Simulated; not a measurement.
Species: C2H4N, net charge 0, doublet state. It need not be the lowest isomer of its formula. SMILES: C1C[N]1
Coordinates optimised at B3LYP-D3(BJ)/def2-TZVP:
```xyz
7

C     -0.0055    -0.3400     0.7380
N      0.0239     0.9117    -0.0030
C     -0.0125    -0.3447    -0.7357
H     -0.9209    -0.5404     1.2869
H     -0.9331    -0.5486    -1.2745
H      0.9033    -0.5884     1.2783
H      0.8910    -0.5965    -1.2831
```
Charge 0, spin multiplicity 2.

Problem. Give the harmonic wavenumbers at B3LYP-D3(BJ)/def2-TZVP (finite differences of forces, unscaled).

Solution. 678, 815, 865, 878, 1032, 1077, 1107, 1169, 1250, 1457, 1475, 3088, 3088, 3153, 3169 cm⁻¹. Zero-point energy 34.7 kcal/mol.

Problem. From these and the geometry, give the ideal-gas thermochemistry at 298.15 K and 1 atm (rigid rotor, harmonic oscillator).

Solution. Point group C2v, rotational symmetry number 2. Rotational constants 26.59, 21.96, 14.31 GHz. S(trans) 37.14, S(rot) 19.80, S(vib) 1.16, S(elec, spin only) 1.38, S 59.5 cal/(mol K). H(298) - H(0) 2.65 kcal/mol; G - E(el) 19.7 kcal/mol.
